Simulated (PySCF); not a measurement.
# A series of derivatives of ethene

Parent skeleton `[CH2:1]=[CH2:2]`; one hydrogen on atom 1 is replaced by X. Hydrogens on one atom are averaged.

Computational details: GFN2-xTB structure, σ from GIAO-PBE0/pcSseg-1, in PySCF (no solvent, relativity neglected, rapidly exchanging positions averaged, single conformer).

Scale: 13C (σ = 186.93 ppm) and 1H (σ = 31.72 ppm) against TMS (reference shieldings calculated alike).

Parent (X = H): C1 130.9, C2 130.9, H(C1) 5.79, H(C2) 5.79 ppm. Effects are Δδ = δ(X) − δ(H), positive for deshielding.

Question: Order these by the shift of H(C2), most shielded first.
A. X = nPr
B. X = Ph
C. X = SCH3
D. X = CN
E. X = CH2F
F. X = NMe2

Answer: F (-2.04 ppm), C (-0.71 ppm), A (-0.51 ppm), E (-0.04 ppm), B (+0.17 ppm), D (+0.68 ppm).

Question: Order these by the shift of H(C1), most shielded first.
A. X = CN
B. X = N-pyrrolidinyl
C. X = CH2F
D. X = 2-pyridyl
E. X = NMe2
F. X = CONMe2

Answer: A (-0.01 ppm), C (+0.19 ppm), E (+0.32 ppm), B (+0.64 ppm), F (+0.83 ppm), D (+1.09 ppm).

Question: Order these by the shift of C2, most shielded first.
A. X = CN
B. X = N-pyrrolidinyl
C. X = CONMe2
D. X = nPr
E. X = NMe2
F. X = 2-pyridyl

Answer: B (-51.2 ppm), E (-47.0 ppm), D (-10.7 ppm), F (-2.1 ppm), C (+5.8 ppm), A (+15.6 ppm).

Cost: 10 timed runs behind this (PBE0/pcSseg-1 NMR shielding; inputs of 6 to 18 atoms) took 1.9 to 24 s of wall time each (median 11 s), on one thread (processor not recorded).
